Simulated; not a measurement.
## Zinc-blende MgS (metastable phase): properties by level of theory

```json
[
 {"level (code)": "BLYP", "equilibrium lattice constant a (Å)": "5.745", "cohesive energy (eV/atom)": "3.36"},
 {"level (code)": "PBE", "equilibrium lattice constant a (Å)": "5.697", "cohesive energy (eV/atom)": "3.71"},
 {"level (code)": "RPBE", "equilibrium lattice constant a (Å)": "5.755", "cohesive energy (eV/atom)": "3.45"},
 {"level (code)": "r²SCAN", "equilibrium lattice constant a (Å)": "?", "cohesive energy (eV/atom)": "3.98"},
 {"level (code)": "Hartree–Fock", "equilibrium lattice constant a (Å)": "5.735", "cohesive energy (eV/atom)": "?"}
]
```

Q: What belongs in the gaps?

A: 
- r²SCAN, equilibrium lattice constant a (Å): 5.662
- Hartree–Fock, cohesive energy (eV/atom): 2.91

The program's density-functional and Hartree–Fock values are scalar-relativistic unless marked +SOC, with PAW data made under PBE.

Free atoms are spin-polarised, in the lowest state found; at levels without +SOC their spin–orbit coupling is left out.

Computed values are for the static lattice.
